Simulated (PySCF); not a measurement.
**HNO3 (peroxynitrous acid) at B2PLYP/aug-cc-pVDZ**

Aim: the vertical singlet–triplet gap of HNO3 (peroxynitrous acid) at B2PLYP/aug-cc-pVDZ, from 2 runs. 

The results are computed with PySCF 2.14.0.

**1. Starting point**

HNO3: 5 atoms, total charge 0, spin state singlet. SMILES: `O=NOO`. The shape is that of a GFN2-xTB optimisation. This is one conformer, not always the lowest.

Bond lengths: O1–N2 1.201 Å, N2–O3 1.273 Å, O3–O4 1.436 Å, O4–H5 0.984 Å. Angles: O1–N2–O3 119.9°, N2–O3–O4 119.3°, O3–O4–H5 102.4°.

**2. A single-point energy at B2PLYP/aug-cc-pVDZ**

The input, input.xyz:

```xyz
5
HNO3
O      0.065910    -0.913420     1.047340
N     -0.887330    -0.616080     0.379900
O     -0.768700     0.249290    -0.545570
O      0.510450     0.860430    -0.776300
H      1.079670     0.419780    -0.105350
```

The input, input.py:

```python
# peroxynitrous acid
from pyscf import gto, dft, mp

mol = gto.Mole()
mol.atom = 'input.xyz'
mol.spin = 0
mol.basis = 'aug-cc-pvdz'
mol.max_memory = 1860
mol.verbose = 3
mol.charge = 0
mol.build()

mf = dft.RKS(mol, xc='0.53*HF + 0.47*B88, 0.73*LYP')
mf.grids.level = 5
mf.conv_tol = 1e-10
mf.kernel()
if not mf.converged:
    mf = mf.newton().run(mf.mo_coeff, mf.mo_occ)

pt = mp.MP2(mf, frozen=4).run()
energy = mf.e_tot + 0.27 * pt.e_corr
print('PT2 part  %.8f' % (0.27 * pt.e_corr))
print('Final energy', energy)
```

The run is started by

```sh
$ OMP_NUM_THREADS=1 python input.py
```

What it wrote:

```text
converged SCF energy = -280.399677680543
E(RMP2) = -281.381931548873  E_corr = -0.982253868329516
E(SCS-RMP2) = -281.341899191425  E_corr = -0.942221510881497
PT2 part  -0.26520854
Final energy -280.66488622499213
```

Wall time 20 s (1 thread of Arm Neoverse V1, shared host); peak memory 0.5 GiB.

**3. The triplet, same level**

The input, calc.py:

```python
from pyscf import gto, dft, mp

mol = gto.Mole()
mol.atom = '''
O    0.065910  -0.913420   1.047340
N   -0.887330  -0.616080   0.379900
O   -0.768700   0.249290  -0.545570
O    0.510450   0.860430  -0.776300
H    1.079670   0.419780  -0.105350
'''
mol.basis = 'aug-cc-pvdz'
mol.charge = 0
mol.spin = 2
mol.max_memory = 1860
mol.verbose = 4
mol.build()

myscf = dft.UKS(mol, xc='0.53*HF + 0.47*B88, 0.73*LYP')
myscf.grids.level = 5
myscf.conv_tol = 1e-10
myscf.kernel()
if not myscf.converged:
    myscf = myscf.newton().run(myscf.mo_coeff, myscf.mo_occ)

pt = mp.MP2(myscf, frozen=4).run()
energy = myscf.e_tot + 0.27 * pt.e_corr
print('PT2 part  %.8f' % (0.27 * pt.e_corr))
print('E(%s) = %.9f' % ('B2PLYP', energy))
```

The run is started by

```sh
$ OMP_NUM_THREADS=1 python calc.py
```

What it wrote:

```text
PySCF version 2.14.0

[INPUT] num. atoms = 5
[INPUT] num. electrons = 32
[INPUT] charge = 0
[INPUT] spin (= nelec alpha-beta = 2S) = 2
[INPUT] symmetry False subgroup None
[INPUT] Mole.unit = angstrom
[INPUT] Symbol           X                Y                Z      unit          X                Y                Z       unit  Magmom
[INPUT]  1 O      0.065910000000  -0.913420000000   1.047340000000 AA    0.124551848870  -1.726113636700   1.979185759302 Bohr   0.0
[INPUT]  2 N     -0.887330000000  -0.616080000000   0.379900000000 AA   -1.676810682110  -1.164222470822   0.717906954722 Bohr   0.0
[INPUT]  3 O     -0.768700000000   0.249290000000  -0.545570000000 AA   -1.452632471953   0.471089825593  -1.030977881779 Bohr   0.0
[INPUT]  4 O      0.510450000000   0.860430000000  -0.776300000000 AA    0.964610700284   1.625977049360  -1.466994390500 Bohr   0.0
[INPUT]  5 H      1.079670000000   0.419780000000  -0.105350000000 AA    2.040280604909   0.793269232570  -0.199082647223 Bohr   0.0

nuclear repulsion = 123.36913817841
number of shells = 37
number of NR pGTOs = 151
number of NR cGTOs = 101
basis = aug-cc-pvdz
ecp = {}

[... 36 lines left out ...]
WARN: HOMO -0.068452072604285 >= LUMO -0.29490854052161
[... 74 lines left out ...]
converged SCF energy = -280.303522348941  <S^2> = 2.0181405  2S+1 = 3.0120694
[... 1 line left out ...]
******** <class 'pyscf.mp.ump2.UMP2'> ********
nocc = (np.int64(13), np.int64(11)), nmo = (97, 97)
frozen orbitals 4
E(UMP2) = -281.198981078556  E_corr = -0.895458729614748
E(SCS-UMP2) = -281.158852522751  E_corr = -0.85533017380978
E_corr(same-spin) = -0.252946501993751
E_corr(oppo-spin) = -0.642512227620997
PT2 part  -0.24177386
E(B2PLYP) = -280.545296206
```

Run time: 46 s. Hardware: 1 thread of Arm Neoverse V1, shared host; peak memory 0.52 GiB.

**4. What came out**

Level: B2PLYP/aug-cc-pVDZ, 4 core orbitals frozen.

| quantity | value |
| --- | --- |
| singlet: total energy | -280.66489 Eh |
| singlet: dipole moment (SCF part) | 0.86 D |
| singlet: HOMO energy (SCF part's orbitals) | -10.56 eV |
| singlet: LUMO energy (SCF part's orbitals) | -0.75 eV |
| singlet: HOMO–LUMO gap (SCF part's orbitals) | 9.81 eV |
| triplet: total energy | -280.54530 Eh |
| triplet: dipole moment (SCF part) | 1.15 D |
| triplet: HOMO energy (SCF part's orbitals) (highest over α and β) | -7.71 eV |
| triplet: LUMO energy (SCF part's orbitals) (lowest over α and β) | -3.43 eV |
| triplet: ⟨S²⟩ | 2.018 |
| vertical energy of the triplet above the singlet | 3.254 eV |

At this shape the triplet lies 3.25 eV (314 kJ/mol) above the singlet. Mulliken charges (singlet) run from -0.47 on O1 to +0.60 on N2; in a basis this large or diffuse they mean little. Mulliken charges (triplet) run from -0.40 on O1 to +0.58 on N2; in a basis this large or diffuse they mean little.
